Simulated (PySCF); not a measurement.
PySCF input:

```python
from pyscf import gto, scf, mp, cc as ccmod

mol = gto.M(
    atom='''
    P    -0.00000000   -0.00000000   -0.94474959
    P     0.00000000    0.00000000    0.94474959
    ''',
    basis='cc-pvdz',
    charge=0,
    spin=0,
    verbose=4,
)

mf = scf.RHF(mol)
mf.conv_tol = 1e-10
mf.max_cycle = 100
mf.kernel()
mp2 = mp.MP2(mf, frozen=10).run()
cc = ccmod.CCSD(mf, frozen=10)
cc.max_cycle = 100
cc.kernel()
et = cc.ccsd_t()
print(f'E(CCSD(T)) = {cc.e_tot + et:.9f}')
```

**Question.** Predict the final energy.

**Answer.** -681.72375 Eh (CCSD(T)/cc-pVDZ).
